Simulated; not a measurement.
in.yaml

```yaml
crystal:
  periodic: [false, false, false]
  atoms:
    - {symbol: Cl, position_ang: [-0.810692, 0.019664, 0.000000]}
    - {symbol: H, position_ang: [0.802308, 0.019664, 0.000000]}
    - {symbol: N, position_ang: [1.842308, 0.019664, 0.000000]}
    - {symbol: H, position_ang: [2.111389, -0.984563, 0.000000]}
basis:
  gaussian: {orbitals: "6-31++G**", point_charges: [{charge: -0.50, position_ang: [6.244, -0.986, 0.745]}]}
magnetization: {spin_polarized: false, initial_magnetization: 3}
hamiltonian: {xc: hf}
accuracy: high
output: {orbitals: {seedname: orbitals}}
```

```sh
$ dft run in.yaml --threads 1 --pin off --events-out ev --progress --plain --max-ram 2393MiB
```

Problem. One thing in this input was set wrong on purpose, beside settings that are merely unusual. What is the gravest fault, and what does the program do?

Solution. Multiplicity of wrong parity. How the run ends: refused.
```
Error: a molecule whose nuclei and cores have a total charge of 26 cannot have a net charge of 0 together with 3 unpaired electrons
```

Time and hardware: the run behind this (4 atoms in its input) lasted 0.03 s of wall time on one thread of Arm Neoverse V2. The host was shared with other jobs. The program was a development build.
